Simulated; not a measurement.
hcp Y was calculated with PBEsol (plane waves, PAW).

Numerical settings: plane-wave cutoff 500 eV, 16×10×1 k mesh (along the axes of the cell as run), Fermi–Dirac smearing 0.1 eV, scalar-relativistic PAW data made under PBE.

Give the computed surface energy of the (10-10) face for the termination with the wide layer spacing outermost.


- surface energy of the (10-10) face: 1.40 J/m²

The slab of 8 atoms is relaxed and unreconstructed. The face has two possible terminations; this one, cut between closely spaced layers, breaks more nearest-neighbour bonds than the other.
